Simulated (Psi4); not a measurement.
# C4H6 (cyclobutene) at DSD-PBEP86/def2-SVP (density fitting for correlation)

What is the vertical ionisation energy of C4H6 (cyclobutene) at DSD-PBEP86/def2-SVP (density fitting for correlation)? 

The results are computed with Psi4 1.11.

1 further run of the same task is left out (set aside as unsound or not needed).

**1. The structure to begin with**

C4H6: 10 atoms, total charge 0, spin state singlet. As SMILES, `C1=CCC1`. Geometry: relaxed at PBE0-D4/def2-TZVP.

Bond lengths: C1–C2 1.334 Å, C2–C3 1.508 Å, C1–C4 1.508 Å, C3–C4 1.558 Å, C1–H5 1.084 Å, C2–H6 1.084 Å, C3–H7 1.093 Å, C3–H8 1.094 Å, C4–H9 1.093 Å, C4–H10 1.094 Å. Some angles: C1–C2–C3 94.3°, C2–C1–C4 94.3°, C2–C3–C4 85.7°, C1–C4–C3 85.7°, C1–C2–H6 133.5°, C3–C2–H6 132.2°, C2–C1–H5 133.5°, C4–C1–H5 132.2°, C2–C3–H7 115.8°, C2–C3–H8 115.8°.

**2. A single-point energy at DSD-PBEP86/def2-SVP (density fitting for correlation)**

Contents of run_ase.py:

```python
import numpy as np
from ase.calculators.psi4 import Psi4
from ase import Atoms

mol = Atoms(['C', 'C', 'C', 'C', 'H', 'H', 'H', 'H', 'H', 'H'], positions=[
    [-0.330000, 1.010500, -0.386400],
    [-1.095000, 0.121800, 0.249600],
    [0.015700, -0.884200, 0.415100],
    [0.909300, 0.154000, -0.327900],
    [-0.516400, 1.994800, -0.800900],
    [-2.137500, 0.111500, 0.547000],
    [-0.118800, -1.833400, -0.110700],
    [0.317500, -1.095900, 1.444600],
    [1.737300, 0.553600, 0.264000],
    [1.301000, -0.184000, -1.291300],
])
calc = Psi4(atoms=mol, method='dsd-pbep86', basis='def2-SVP', memory='1600MB', num_threads=1, charge=0, multiplicity=1, label='c4h6')
calc.psi4.set_options({'puream': True, 'e_convergence': 1e-09, 'd_convergence': 1e-08, 'scf_type': 'pk', 'dft_radial_points': 99, 'dft_spherical_points': 590, 'num_frozen_docc': 4})
mol.calc = calc

print(f'energy: {mol.get_potential_energy():.6f} eV')
```

The run is started by

```
$ python run_ase.py
```

c4h6.dat:

```text
[...]
  Running in c1 symmetry.
[...]
  Nuclear repulsion =  113.694935757934644
[...]
  Multiplicity = 1
[...]
  Nalpha       = 15
  Nbeta        = 15
[...]
    Number of basis functions: 86
[...]
   @RKS iter   1:  -155.08539350049210   -1.85999e-01   5.37191e-03 ADIIS/DIIS
[...]
   @RKS iter  10:  -155.21404104888632   -1.13687e-12   9.81009e-09 DIIS
[...]
    Orbital Energies [Eh]
    ---------------------
    Doubly Occupied:
       1A    -10.860633     2A    -10.860206     3A    -10.860094
       4A    -10.859141     5A     -1.049966     6A     -0.811270
       7A     -0.793901     8A     -0.637174     9A     -0.620522
      10A     -0.572957    11A     -0.489410    12A     -0.458636
      13A     -0.424254    14A     -0.414500    15A     -0.322966
[...]
  @RKS Final Energy:  -155.21404104888632
   => Energetics <=
    Nuclear Repulsion Energy =            113.6949357579346440
    One-Electron Energy =                -432.8658230253453212
    Two-Electron Energy =                 170.7766475727382840
    DFT Exchange-Correlation Energy =      -6.8198013542139559
    Empirical Dispersion Energy =           0.0000000000000000
    VV10 Nonlocal Energy =                  0.0000000000000000
    Total Energy =                       -155.2140410488863154
[...]
 Multipole Moments:
 ------------------------------------------------------------------------------------
     Multipole            Electronic (a.u.)      Nuclear  (a.u.)        Total (a.u.)
 ------------------------------------------------------------------------------------
 L = 1.  Multiply by 2.5417464519 to convert [e a0] to [Debye]
 Dipole X            :         -1.0757239            1.1099155            0.0341916
 Dipole Y            :          0.8525591           -0.8796648           -0.0271057
 Dipole Z            :         -0.1025466            0.1058212            0.0032746
 Magnitude           :                                                    0.0437551
[...]
```

On the terminal:

```text
energy: -4231.430576 eV
```

Run time: 16 s. Hardware: 1 thread of Intel Xeon Platinum 8488C (Sapphire Rapids), shared host; peak memory 0.99 GiB.

**3. The doublet cation**

Contents of job.inp:

```
memory 1.6 GB

molecule {
  1 2
  C
  C 1 r2
  C 2 r3 1 a3
  C 1 r4 2 a4 3 d4
  H 1 r5 2 a5 3 d5
  H 2 r6 1 a6 5 d6
  H 3 r7 2 a7 6 d7
  H 3 r8 7 a8 2 d8
  H 4 r9 1 a9 5 d9
  H 4 r10 9 a10 1 d10

  r2 = 1.333982
  r3 = 1.507674
  a3 = 94.26591
  r4 = 1.507607
  a4 = 94.26845
  d4 = 0.00118
  r5 = 1.084159
  a5 = 133.51316
  d5 = 179.99815
  r6 = 1.08414
  a6 = 133.51628
  d6 = -0.00824
  r7 = 1.093406
  a7 = 115.83891
  d7 = 64.45008
  r8 = 1.093513
  a8 = 108.57941
  d8 = 132.35043
  r9 = 1.093439
  a9 = 115.84018
  d9 = 64.44595
  r10 = 1.093532
  a10 = 108.5793
  d10 = 132.35309
  symmetry c1
}

set {
  basis                def2-SVP
  reference            uks
  puream               true
  e_convergence        1e-09
  d_convergence        1e-08
  scf_type             pk
  dft_radial_points    99
  dft_spherical_points 590
  num_frozen_docc      4
  maxiter              200
}

energy_value, wavefunction = energy("dsd-pbep86", return_wfn=True)
```

The run is started by

```
$ psi4 -i job.inp -o job.out -n 1
```

job.out:

```text
[...]
  Running in c1 symmetry.
[...]
  Nuclear repulsion =  113.694945950227208
[...]
  Multiplicity = 2
[...]
  Nalpha       = 15
  Nbeta        = 14
[...]
    Number of basis functions: 86
[...]
   @UKS iter   1:  -154.82259675024676    7.67990e-02   3.55993e-03 DIIS/ADIIS
[...]
   @UKS iter  12:  -154.88882855810988   -1.25056e-12   2.75170e-09 DIIS
[...]
   @S^2 Observed:                7.544965627E-01
[...]
    Orbital Energies [Eh]
    ---------------------
    Alpha Occupied:
       1A    -11.180700     2A    -11.179320     3A    -11.092065
       4A    -11.091775     5A     -1.350980     6A     -1.086346
       7A     -1.052546     8A     -0.898160     9A     -0.891509
      10A     -0.825632    11A     -0.772167    12A     -0.689896
      13A     -0.677496    14A     -0.666098    15A     -0.641030
    Alpha Virtual:
      16A     -0.190112    17A     -0.034573    18A     -0.023169
      19A     -0.007102    20A      0.000182    21A      0.024142
      22A      0.035174    23A      0.070758    24A      0.084382
      25A      0.168625    26A      0.208379    27A      0.277265
[...]
  @UKS Final Energy:  -154.88882855810988
   => Energetics <=
    Nuclear Repulsion Energy =            113.6949459502272077
    One-Electron Energy =                -424.9770065063008246
    Two-Electron Energy =                 163.1246110036738912
    DFT Exchange-Correlation Energy =      -6.7313790057101759
    Empirical Dispersion Energy =           0.0000000000000000
    VV10 Nonlocal Energy =                  0.0000000000000000
    Total Energy =                       -154.8888285581098785
[...]
 Multipole Moments:
 ------------------------------------------------------------------------------------
     Multipole            Electronic (a.u.)      Nuclear  (a.u.)        Total (a.u.)
 ------------------------------------------------------------------------------------
 L = 1.  Multiply by 2.5417464519 to convert [e a0] to [Debye]
 Dipole X            :          0.0000015            0.0000080            0.0000095
 Dipole Y            :          1.9743368           -1.4201833            0.5541536
 Dipole Z            :          0.0000055           -0.0000179           -0.0000124
 Magnitude           :                                                    0.5541536
[...]
```

It took 26 s on 1 thread of Intel Xeon Platinum 8488C (Sapphire Rapids), shared host; peak memory 0.97 GiB.

**4. Outcome**

At DSD-PBEP86/def2-SVP (density fitting for correlation), 4 core orbitals frozen:

| quantity | value |
| --- | --- |
| singlet C4H6: total energy | -155.50221 Eh |
| singlet C4H6: HOMO energy (SCF part's orbitals) | -8.79 eV |
| singlet C4H6: LUMO energy (SCF part's orbitals) | 3.12 eV |
| singlet C4H6: HOMO–LUMO gap (SCF part's orbitals) | 11.91 eV |
| doublet cation: total energy | -155.14933 Eh |
| doublet cation: HOMO energy (SCF part's orbitals) (highest over α and β) | -17.44 eV |
| doublet cation: LUMO energy (SCF part's orbitals) (lowest over α and β) | -8.91 eV |
| doublet cation: ⟨S²⟩ | 0.754 |
| vertical ionisation energy (to the doublet cation) | 9.602 eV |

Removing an electron at fixed nuclei costs 9.60 eV (221 kcal/mol). −ε(HOMO) before ionisation, 8.79 eV, is 0.81 eV below this ionisation energy.
